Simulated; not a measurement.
Reaction (formal loss of a carbene): `CCC(O)(F)F` → `F[C]F` + `CCO`

Program: an electronic-structure code. Geometries: PBE0-D4/def2-TZVP. ΔE: electronic, gas phase. CBS: MP2 limit from def2 TZ/QZ plus the TZ coupled-cluster correction, frozen cores. This one scheme is used for every species. Functionals use def2-TZVPP. B3LYP here is the variant with VWN-RPA as its local correlation; programs differ in this. One conformer a species, not always the lowest.

```
             level  ΔE (kJ/mol)
          B3LYP-D4        323.8
SCS-MP2/def2-TZVPP        332.5
   CCSD/def2-TZVPP        326.8
     MP2/CBS(def2)        353.4
```

(1) What does CCSD(T)/CBS give? (An estimate is asked.)

Largest T1 diagnostic among the species: 0.017.

Results:

(1) Computed: +331.7 kJ/mol. The listed levels differ from it by -7.9, 0.8, -4.9, 21.7 kJ/mol.

The D4 term adds +12.2 kJ/mol with B3LYP and +6.6 kJ/mol with PBE0; it sums over pairs of atoms, weighted by their polarisabilities, and B3LYP, whose exchange is more repulsive, gets the larger term. In def2-TZVPP, CCSD(T) changes the Hartree–Fock value by +25.9 kJ/mol (the triples alone add +0.1 kJ/mol) and MP2 changes it by +47.6 kJ/mol. From PBE to PBE0 (25 % exact exchange), in def2-TZVPP and without D4, ΔE moves by +18.8 kJ/mol.

CCSD(T)/CBS has its own doubt, a few kJ/mol and more with outer-core shells, so smaller differences from it don't rank the levels.

Wall-clock times of runs on species here (3 to 12 atoms): PBE0-D4/def2-TZVPP single point (3 runs), 0.77 to 3.4 s each on 2 to 4 threads; PBE0-D4/def2-TZVP vibrational analysis (2 runs), 4.8 to 63 s each on 2 threads. They ran on AMD EPYC 7R13 or Arm Neoverse V1 (where recorded). Some hosts were shared, and the program was a development build.
